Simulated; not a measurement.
Molecular dynamics of BH3N

input.yaml

```yaml
crystal:
  periodic: [false, false, false]
  atoms:
    - { symbol: B, position_ang: [0.519463, -0.167641, 1.255616] }
    - { symbol: "N", position_ang: [-0.055433, 0.159859, -0.128409] }
    - { symbol: H, position_ang: [0.397498, -0.931409, -0.08157] }
    - { symbol: H, position_ang: [-1.027225, -0.122541, -0.351266] }
    - { symbol: H, position_ang: [0.215496, 0.988032, -0.735872] }
magnetization:
  spin_polarized: true
  initial_magnetization: 1
basis:
  gaussian: { orbitals: def2-SVP }
hamiltonian:
  xc: pbe
  dispersion: d4
md:
  timestep: 0.5
  n_steps: 200
  ensemble: nve
  temperature: 300.0
  initial_velocities: maxwell_boltzmann
  seed: 11470
```

Launched with:

```bash
$ dft run input.yaml --threads 1 --pin off --max-ram 2048MiB --backend cpu --events-out ev --progress --plain --runs-dir out
```

It starts at the highest image of a converged band. Of that band: Neighbouring images differ by up to 1.4 eV, so the band resolves the path poorly. A vibrational analysis at the climbing image gives one clearly imaginary mode, 1470i cm⁻¹: a first-order saddle point.

Output, in part (step lines, the closing report, with atoms numbered from 0):

```
md step     0: t =     0.00 fs  T =   300.0 K  F+E_penalty+E_count = -2205.22582213 eV  E_kin = 0.116334 eV  conserved = -2205.10948813 eV  (71 SCF iters)
md step     1: t =     0.50 fs  T =   289.9 K  F+E_penalty+E_count = -2205.22182209 eV  E_kin = 0.112424 eV  conserved = -2205.10939857 eV  (38 SCF iters)
md step     2: t =     1.00 fs  T =   261.9 K  F+E_penalty+E_count = -2205.21077844 eV  E_kin = 0.101567 eV  conserved = -2205.10921162 eV  (39 SCF iters)
md step     3: t =     1.50 fs  T =   223.2 K  F+E_penalty+E_count = -2205.19555030 eV  E_kin = 0.086560 eV  conserved = -2205.10899047 eV  (40 SCF iters)
md step     4: t =     2.00 fs  T =   182.6 K  F+E_penalty+E_count = -2205.17958658 eV  E_kin = 0.070795 eV  conserved = -2205.10879152 eV  (40 SCF iters)
md step     5: t =     2.50 fs  T =   147.9 K  F+E_penalty+E_count = -2205.16602544 eV  E_kin = 0.057371 eV  conserved = -2205.10865444 eV  (40 SCF iters)
md step     6: t =     3.00 fs  T =   124.9 K  F+E_penalty+E_count = -2205.15704439 eV  E_kin = 0.048444 eV  conserved = -2205.10860070 eV  (40 SCF iters)
md step     7: t =     3.50 fs  T =   115.7 K  F+E_penalty+E_count = -2205.15350276 eV  E_kin = 0.044868 eV  conserved = -2205.10863473 eV  (39 SCF iters)
[... lines left out ...]
Total energy: -2205.43872361 eV, -81.0483781925 hartree
Atom 0 at     0.495785    -0.084075     1.286435 Å, force     0.353656     0.098316     1.334771 eV/Å
Atom 1 at    -0.031364     0.057472    -0.136859 Å, force     0.053688    -1.078032    -0.753059 eV/Å
Atom 2 at     0.250115    -0.749597    -0.825131 Å, force    -0.175955     1.098478    -0.059313 eV/Å
Atom 3 at    -1.039730     0.194282    -0.210803 Å, force    -0.940263    -0.240141    -0.021972 eV/Å
Atom 4 at     0.294851     1.015977    -0.345856 Å, force     0.708875     0.121379    -0.500427 eV/Å
Dipole moment:    -0.483625     0.156196    -1.199246 e Å
```

The steps, from the saved trajectory:

```tsv
time (fs)	T (K)	potential energy less start (eV)	conserved less start (meV/atom)
0.0	300	0.000	0.00
3.0	125	0.069	0.18
6.0	156	0.056	0.07
9.0	277	0.010	0.18
12.0	737	-0.169	0.05
15.0	978	-0.263	0.03
18.0	910	-0.236	0.09
21.0	983	-0.265	0.06
24.0	1130	-0.321	0.12
27.0	1298	-0.387	-0.06
30.0	939	-0.247	0.19
33.0	625	-0.126	0.07
36.0	457	-0.061	0.05
39.0	389	-0.034	0.19
42.0	591	-0.113	-0.12
45.0	395	-0.036	0.15
48.0	439	-0.053	0.07
51.0	555	-0.099	0.05
54.0	689	-0.150	0.15
57.0	896	-0.231	-0.07
60.0	851	-0.213	0.11
63.0	824	-0.204	-0.11
66.0	701	-0.157	-0.21
69.0	614	-0.122	0.02
72.0	777	-0.186	-0.20
75.0	638	-0.132	-0.19
78.0	346	-0.018	0.04
81.0	545	-0.096	-0.19
84.0	707	-0.158	-0.01
87.0	1018	-0.279	-0.16
90.0	1146	-0.329	-0.17
93.0	943	-0.250	-0.05
96.0	756	-0.177	-0.10
99.0	738	-0.170	-0.02
```

All steps were run. The conserved energy stayed within 0.29 meV per atom of its start (net change -0.11 meV per atom), so the integration is sound. The system heated up, since it started high on the potential surface and ran downhill. A run of 0.1 ps of so small a system gives no equilibrium averages.

The step under study would form N2–H3 and break B1–H3. These pairs go: N2–H3 1.18 → 1.10 Å, B1–H3 1.54 → 2.23 Å. In the last frame they stand as after the step (other bonds may differ from the relaxed reactants and products). It ends as one piece, BH3N. Pairs count as bonded within 1.25 times the sum of covalent radii (0.12 Å more for H–H).

Last frame:

```xyz
5
Properties=species:S:1:pos:R:3
B 0.496 -0.084 1.286
N -0.031 0.058 -0.137
H 0.250 -0.750 -0.825
H -1.040 0.194 -0.211
H 0.295 1.016 -0.346
```

Run time: 3 min on 1 thread of Intel(R) Xeon(R) 6975P-C (Granite Rapids), on a shared host, peak memory 0.11 GiB.
